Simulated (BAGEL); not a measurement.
# doublet C3H3N+: levels of theory compared

We compute a comparison of 5 runs (UHF/STO-3G, UHF/3-21G, ROHF/6-31G*, UHF/6-31G*, ROHF/6-311+G**) of doublet C3H3N+. 

The calculation is run with BAGEL 1.2.2.

1 further run of the same task is left out (set aside as unsound or not needed). Runs told in other sessions of the task aren't counted.

## (1) The system as given

The species is C3H3N+ (7 atoms), meant as a doublet with charge +1. As SMILES of the parent species, `C=CC#N`. The shape is that of a PBE0-D4/def2-TZVP optimisation. That shape belongs to the parent species and isn't relaxed for this state.

Bond lengths: C1–C2 1.329 Å, C2–C3 1.423 Å, C3–N4 1.152 Å, C1–H5 1.083 Å, C1–H6 1.083 Å, C2–H7 1.085 Å. Angles: C1–C2–C3 122.7°, C2–C3–N4 178.9°, C1–C2–H7 121.5°, C3–C2–H7 115.8°, C2–C1–H5 121.6°, C2–C1–H6 120.6°, H5–C1–H6 117.9°.

## (2) The energy at UHF/STO-3G (density fitting with cc-pvqz-jkfit) (run 1)

The input, hf.json:

```json
{ "bagel" : [

{
  "title" : "molecule",
  "basis" : "sto-3g",
  "df_basis" : "cc-pvqz-jkfit",
  "angstrom" : true,
  "geometry" : [
    { "atom" : "C", "xyz" : [   -0.540840,    0.829550,   -0.350560 ] },
    { "atom" : "C", "xyz" : [    0.371580,    0.105220,    0.289410 ] },
    { "atom" : "C", "xyz" : [    0.413320,   -1.315880,    0.218830 ] },
    { "atom" : "N", "xyz" : [    0.465120,   -2.465750,    0.175380 ] },
    { "atom" : "H", "xyz" : [   -1.304630,    0.366690,   -0.963300 ] },
    { "atom" : "H", "xyz" : [   -0.540500,    1.909410,   -0.272510 ] },
    { "atom" : "H", "xyz" : [    1.135950,    0.570750,    0.902750 ] }
  ]
},
{ "title" : "uhf", "charge" : 1, "nopen" : 1 },
{ "title" : "print", "file" : "orbitals.molden", "orbitals" : true }

]}
```

Launch:

```sh
BAGEL_NUM_THREADS=1 BAGEL hf.json > hf.out
```

Log:

```text
* using 1 threads per process

  ===============================================================
  ===============================================================

  *** Geometry ***

  { "atom" : "C", "xyz" : [     -1.022039,      1.567622,     -0.662462 ] },
  { "atom" : "C", "xyz" : [      0.702184,      0.198837,      0.546906 ] },
  { "atom" : "C", "xyz" : [      0.781062,     -2.486653,      0.413529 ] },
  { "atom" : "N", "xyz" : [      0.878949,     -4.659592,      0.331420 ] },
  { "atom" : "H", "xyz" : [     -2.465393,      0.692944,     -1.820373 ] },
  { "atom" : "H", "xyz" : [     -1.021397,      3.608262,     -0.514969 ] },
  { "atom" : "H", "xyz" : [      2.146634,      1.078561,      1.705950 ] },

  Number of auxiliary basis functions:      577

  Since a DF basis is specified, we compute 2- and 3-index integrals:
    o Being stored without compression. Storage requirement is 0.002 GB

  Number of basis functions:       23
  Number of electrons      :       28

    * METHOD: MOLECULE                             0.27

  *** Open-shell HF ***

  === Nuclear Repulsion ===
    90.5293706543

      * DIIS with orbital gradients will be used.

  === UHF iteration (sto-3g) ===
      0       -167.11697520          0.07440795           0.03
      1       -167.19821447          0.06137277           0.03
      2       -167.22626249          0.05764994           0.03
      3       -167.31810022          0.00251125           0.03
      4       -167.31992556          0.00101981           0.03
      5       -167.32084595          0.00060774           0.03
      6       -167.32166226          0.00052985           0.03
      7       -167.32217684          0.00045775           0.03
      8       -167.32329937          0.00029481           0.03
      9       -167.32386021          0.00012873           0.03
[... 14 lines of this table left out ...]
     24       -167.32443085          0.00000005           0.03
     25       -167.32443085          0.00000003           0.03
     26       -167.32443085          0.00000001           0.03
     27       -167.32443085          0.00000001           0.03
    * SCF iteration converged.

    * S^2 (UHF) is 0.9578

    * Permanent dipole moment:
           (    0.394547,    -2.078587,     0.149700) a.u.

    * METHOD: UHF                                  0.79

    * METHOD: PRINT                                0.00

  ===============================================================
```

Run time: 1.2 s. Hardware: 1 thread of Arm Neoverse V1, shared host.

## (3) A single-point energy at UHF/3-21G (density fitting with cc-pvqz-jkfit) (run 2)

The input, input.json:

```json
{ "bagel" : [

{
  "title" : "molecule",
  "basis" : "3-21g",
  "df_basis" : "cc-pvqz-jkfit",
  "angstrom" : true,
  "geometry" : [
    { "atom" : "C", "xyz" : [      -0.540840,       0.829550,      -0.350560 ] },
    { "atom" : "C", "xyz" : [       0.371580,       0.105220,       0.289410 ] },
    { "atom" : "C", "xyz" : [       0.413320,      -1.315880,       0.218830 ] },
    { "atom" : "N", "xyz" : [       0.465120,      -2.465750,       0.175380 ] },
    { "atom" : "H", "xyz" : [      -1.304630,       0.366690,      -0.963300 ] },
    { "atom" : "H", "xyz" : [      -0.540500,       1.909410,      -0.272510 ] },
    { "atom" : "H", "xyz" : [       1.135950,       0.570750,       0.902750 ] }
  ]
},

{
  "title" : "uhf",
  "charge" : 1,
  "nopen" : 1
},

{
  "title" : "print",
  "file" : "orbitals.molden",
  "orbitals" : true
}

]}
```

Launch:

```sh
BAGEL_NUM_THREADS=1 BAGEL input.json > input.out
```

Log:

```text
* using 1 threads per process

  ===============================================================
  ===============================================================

  *** Geometry ***

  { "atom" : "C", "xyz" : [     -1.022039,      1.567622,     -0.662462 ] },
  { "atom" : "C", "xyz" : [      0.702184,      0.198837,      0.546906 ] },
  { "atom" : "C", "xyz" : [      0.781062,     -2.486653,      0.413529 ] },
  { "atom" : "N", "xyz" : [      0.878949,     -4.659592,      0.331420 ] },
  { "atom" : "H", "xyz" : [     -2.465393,      0.692944,     -1.820373 ] },
  { "atom" : "H", "xyz" : [     -1.021397,      3.608262,     -0.514969 ] },
  { "atom" : "H", "xyz" : [      2.146634,      1.078561,      1.705950 ] },

  Number of auxiliary basis functions:      577

  Since a DF basis is specified, we compute 2- and 3-index integrals:
    o Being stored without compression. Storage requirement is 0.008 GB

  Number of basis functions:       42
  Number of electrons      :       28

    * METHOD: MOLECULE                             0.27

  *** Open-shell HF ***

  === Nuclear Repulsion ===
    90.5293706543

      * DIIS with orbital gradients will be used.

  === UHF iteration (3-21g) ===
      0       -168.29318522          0.06129903           0.05
      1       -168.35652023          0.05658115           0.05
      2       -168.36353025          0.05782633           0.07
      3       -168.46119395          0.00254283           0.05
      4       -168.46289190          0.00095814           0.05
      5       -168.46358920          0.00044829           0.05
      6       -168.46416302          0.00042995           0.05
      7       -168.46448624          0.00038757           0.05
      8       -168.46506146          0.00032462           0.05
      9       -168.46581619          0.00011290           0.05
[... 16 lines of this table left out ...]
     26       -168.46610035          0.00000004           0.05
     27       -168.46610035          0.00000002           0.05
     28       -168.46610035          0.00000001           0.05
     29       -168.46610035          0.00000001           0.05
    * SCF iteration converged.

    * S^2 (UHF) is 0.9230

    * Permanent dipole moment:
           (    0.450445,    -2.308348,     0.175563) a.u.

    * METHOD: UHF                                  1.58

    * METHOD: PRINT                                0.00

  ===============================================================
```

Wall time 2 s (1 thread of Arm Neoverse V1, shared host).

Runs 3 to 4 aren't shown in full; the table further down has their settings and results.

## (4) The energy at ROHF/6-311+G(d,p) (density fitting with cc-pvqz-jkfit) (run 5)

The input, input.json:

```json
{ "bagel": [

{
  "title": "molecule",
  "basis": "6-311+gss.json",
  "df_basis": "cc-pvqz-jkfit",
  "angstrom": "true",
  "geometry": [
    { "atom": "C", "xyz": [   -0.540840,    0.829550,   -0.350560 ] },
    { "atom": "C", "xyz": [    0.371580,    0.105220,    0.289410 ] },
    { "atom": "C", "xyz": [    0.413320,   -1.315880,    0.218830 ] },
    { "atom": "N", "xyz": [    0.465120,   -2.465750,    0.175380 ] },
    { "atom": "H", "xyz": [   -1.304630,    0.366690,   -0.963300 ] },
    { "atom": "H", "xyz": [   -0.540500,    1.909410,   -0.272510 ] },
    { "atom": "H", "xyz": [    1.135950,    0.570750,    0.902750 ] }
  ]
},
{ "title": "rohf", "charge": 1, "nopen": 1 },
{ "title": "print", "file": "orbitals.molden", "orbitals": "true" }

]}
```

The basis set 6-311+G** is read from a file made from the Basis Set Exchange's data (not shown).

Launch:

```sh
BAGEL_NUM_THREADS=1 BAGEL input.json > input.out
```

Log:

```text
* using 1 threads per process

  ===============================================================
  ===============================================================

  *** Geometry ***

  { "atom" : "C", "xyz" : [     -1.022039,      1.567622,     -0.662462 ] },
  { "atom" : "C", "xyz" : [      0.702184,      0.198837,      0.546906 ] },
  { "atom" : "C", "xyz" : [      0.781062,     -2.486653,      0.413529 ] },
  { "atom" : "N", "xyz" : [      0.878949,     -4.659592,      0.331420 ] },
  { "atom" : "H", "xyz" : [     -2.465393,      0.692944,     -1.820373 ] },
  { "atom" : "H", "xyz" : [     -1.021397,      3.608262,     -0.514969 ] },
  { "atom" : "H", "xyz" : [      2.146634,      1.078561,      1.705950 ] },

  Number of auxiliary basis functions:      577

  Since a DF basis is specified, we compute 2- and 3-index integrals:
    o Being stored without compression. Storage requirement is 0.052 GB

  Number of basis functions:      106
  Number of electrons      :       28

    * METHOD: MOLECULE                             0.38

  *** Open-shell HF ***

  === Nuclear Repulsion ===
    90.5293706543

      * DIIS with orbital gradients will be used.

  === ROHF iteration (6-311+gss.json) ===
      0       -169.26452585          0.04009957           0.15
      1       -169.36276552          0.03174860           0.16
      2       -169.36718151          0.03202315           0.16
      3       -169.44518738          0.00197643           0.16
      4       -169.44574851          0.00092759           0.16
      5       -169.44620567          0.00064390           0.16
      6       -169.44652007          0.00043904           0.16
      7       -169.44671757          0.00022687           0.16
      8       -169.44683588          0.00010019           0.16
      9       -169.44689600          0.00006921           0.16
     10       -169.44689542          0.00002980           0.15
     11       -169.44689864          0.00001266           0.16
     12       -169.44690092          0.00000558           0.16
     13       -169.44690147          0.00000188           0.16
     14       -169.44690217          0.00000122           0.16
     15       -169.44690224          0.00000057           0.16
     16       -169.44690230          0.00000034           0.16
     17       -169.44690234          0.00000020           0.16
     18       -169.44690233          0.00000006           0.16
     19       -169.44690232          0.00000002           0.15
     20       -169.44690232          0.00000001           0.16
    * SCF iteration converged.

    * S^2 (ROHF) is 0.7500

    * Permanent dipole moment:
           (    0.442149,    -2.503164,     0.155263) a.u.

    * METHOD: ROHF                                 3.51

    * METHOD: PRINT                                0.03

  ===============================================================
```

Wall time 4.2 s (1 thread of Arm Neoverse V1, shared host).

## (5) All runs side by side

| run | level | energy (Eh) | ⟨S²⟩ | wall time |
| --- | --- | --- | --- | --- |
| 1 | UHF/STO-3G (density fitting with cc-pvqz-jkfit) | -167.324431 | 0.958 | 1.2 s |
| 2 | UHF/3-21G (density fitting with cc-pvqz-jkfit) | -168.466100 | 0.923 | 2 s |
| 3 | ROHF/6-31G* (density fitting with cc-pvqz-jkfit, spherical functions) | -169.407447 | 0.750 | 2.2 s |
| 4 | UHF/6-31G* (density fitting with cc-pvqz-jkfit, spherical functions) | -169.419311 | 0.933 | 3.3 s |
| 5 | ROHF/6-311+G** (density fitting with cc-pvqz-jkfit) | -169.446902 | 0.750 | 4.2 s |

## (6) Summary of results

| quantity | value |
| --- | --- |
| run 5: total energy | -169.44690 Eh |
| run 5: ⟨S²⟩ | 0.750 |

In words: In run 1 the basis is minimal, so the values are rough. Spin contamination of the reference: run 1 ⟨S²⟩ = 0.96, run 4 ⟨S²⟩ = 0.93, run 2 ⟨S²⟩ = 0.92. All runs together took 13 s, the longest 4.2 s.
